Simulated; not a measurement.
C$_{2}$H$_{2}$S$_{2}$ (`S=C1CS1`), charge 0, multiplicity 1.

(1) Give a relaxed structure at PBE0-D4/def2-TZVP (the Gaussian-basis code of the program). (Best estimate.)

## Answers

(1) Computed: 
Z-matrix (Å, degrees):
```
C
C 1 1.457
S 1 1.835 2 61.7
H 1 1.086 2 118.4 3 -105.8
H 1 1.086 2 118.4 3 105.8
S 2 1.594 1 145.7 3 -180.0
```
Point group Cs.

Wall-clock time of a run on this molecule: PBE0-D4/def2-TZVP vibrational analysis, 63 s. It ran on 2 threads of Arm Neoverse V2. Shared host; development build.
